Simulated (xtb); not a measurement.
**SiH2F2 (SMILES F[SiH2]F) at GFN1-xTB (GBSA methanol, surface grid normal)**

Aim: a structure relaxation of SiH2F2. 

Program for the calculation: xtb 6.7.1 later snapshot.

**1. The system as given**

SiH2F2: 5 atoms, total charge 0, spin state singlet. As SMILES, `F[SiH2]F`. Geometry: optimised at GFN1-xTB. The run starts from this shape.

Bond lengths: F1–Si2 1.581 Å, Si2–F3 1.581 Å, Si2–H4 1.435 Å, Si2–H5 1.435 Å. Angles: F1–Si2–F3 108.1°, F1–Si2–H4 107.3°, F1–Si2–H5 107.3°, F3–Si2–H4 107.3°, F3–Si2–H5 107.3°, H4–Si2–H5 119.3°.

**2. A geometry optimisation at GFN1-xTB (GBSA methanol, surface grid normal)**

Contents of xtb.inp:

```
$gbsa
   gbsagrid=normal
$end
```

Contents of input.xyz:

```xyz
5

F     -1.07940     0.53675     0.95023
Si    -0.00779    -0.00081    -0.08075
F      1.24218    -0.51974     0.73688
H     -0.58526    -1.13607    -0.74283
H      0.43027     1.11988    -0.86354
```

Command:

```
$ xtb input.xyz --gbsa methanol --gfn1 -I xtb.inp -o > out.txt 2> xtb.err
```

Log:

```text
* xtb version 6.7.1
[...]
[WARNING] Please study the warnings concerning your input carefully
-1- prog_main_parseArguments: The use of '--gfn1' is discouraged, please use '--gfn 1' next time
########################################################################
[...]
      * Solvation model:               GBSA
        Solvent                        methanol
[...]
        Solvent mass                       3.2040E+01 g/mol
[...]
          :  # basis functions                  22          :
[...]
          :  # electrons                        20          :
[...]
          :  Hamiltonian                  GFN1-xTB          :
[...]
          :  net charge                          0          :
          :  unpaired electrons                  0          :
[...]
   *** convergence criteria satisfied after 9 iterations ***
[...]
   *** GEOMETRY OPTIMIZATION CONVERGED AFTER 4 ITERATIONS ***
[...]
   *** convergence criteria satisfied after 3 iterations ***
[...]
         ::                     SUMMARY                     ::
         :::::::::::::::::::::::::::::::::::::::::::::::::::::
         :: total energy             -13.388996052850 Eh    ::
         :: w/o Gsasa/hb/shift       -13.391557910001 Eh    ::
         :: gradient norm              0.000615704184 Eh/a0 ::
         :: HOMO-LUMO gap              7.800328562009 eV    ::
         ::.................................................::
         :: SCC energy               -13.436496678504 Eh    ::
         :: -> electrostatic           0.024483079276 Eh    ::
         :: -> Gsolv                  -0.000533268537 Eh    ::
         ::    -> Gelec               -0.003095125689 Eh    ::
         ::    -> Gsasa                0.000410698175 Eh    ::
         ::    -> Ghb                 -0.000227067809 Eh    ::
         ::    -> Gshift               0.002378226786 Eh    ::
         :: repulsion energy           0.048266812439 Eh    ::
         :: dispersion energy         -0.000766186785 Eh    ::
         :: halogen bond corr.         0.000000000000 Eh    ::
[...]
        10        2.0000           -0.4658980             -12.6777 (HOMO)
        11                         -0.1792412              -4.8774 (LUMO)
[...]
     #   Z sym  total        # sym  WBO       # sym  WBO       # sym  WBO
 ---------------------------------------------------------------------------
     1   9      1.316 --     2      1.275
     2  14      4.430 --     3      1.275     1      1.275     5      0.940
                             4      0.940
     3   9      1.316 --     2      1.275
     4   1      0.996 --     2      0.940
     5   1      0.996 --     2      0.940
 ---------------------------------------------------------------------------
[...]
          | TOTAL ENERGY              -13.388996052850 Eh   |
          | GRADIENT NORM               0.000615704184 Eh/α |
          | HOMO-LUMO GAP               7.800328562009 eV   |
           -------------------------------------------------
[...]
```

Standard error:

```text
normal termination of xtb
```

It also wrote xtbopt.xyz:

```text
5
 energy: -13.388996052850 gnorm: 0.000615704184 xtb: 6.7.1
F           -1.07643970556947        0.53568029111675        0.95483380656873
Si          -0.00875043236731       -0.00092021425117       -0.09076872258987
F            1.24016231689062       -0.51856152646198        0.74195152088424
H           -0.58531739757844       -1.13623526128273       -0.74265788892167
H            0.43034521862461        1.12004671087912       -0.86336871594143
```

It took 0.03 s on 1 thread of Arm Neoverse V1, shared host.

The path in brief:

| step | energy from the first frame kept (eV) |
| --- | --- |
| 0 | 0.0000 |
| 1 | -0.0011 |
| 2 | -0.0019 |
| 3 | -0.0020 |

After the run. Bond lengths: F1–Si2 1.588 Å, Si2–F3 1.588 Å, Si2–H4 1.430 Å, Si2–H5 1.430 Å. Angles: F1–Si2–F3 107.1°, F1–Si2–H4 107.3°, F1–Si2–H5 107.3°, F3–Si2–H4 107.3°, F3–Si2–H5 107.3°, H4–Si2–H5 120.0°.

**3. Results**

Level: GFN1-xTB (GBSA methanol, surface grid normal).

| quantity | value |
| --- | --- |
| total energy at the end | -13.38900 Eh |
| dipole moment | 1.78 D |
| HOMO energy | -12.68 eV |
| LUMO energy | -4.88 eV |
| HOMO–LUMO gap | 7.80 eV |
| dispersion energy | -2.01 kJ/mol |
| solvent term in the energy | -1.4 kJ/mol |

**Reading.** At the final geometry: Bond lengths: F1–Si2 1.588 Å, Si2–F3 1.588 Å, Si2–H4 1.430 Å, Si2–H5 1.430 Å. Angles: F1–Si2–F3 107.1°, F1–Si2–H4 107.3°, F1–Si2–H5 107.3°, F3–Si2–H4 107.3°, F3–Si2–H5 107.3°, H4–Si2–H5 120.0°. The optimisation took 4 steps and changed the energy by -0.002 eV.
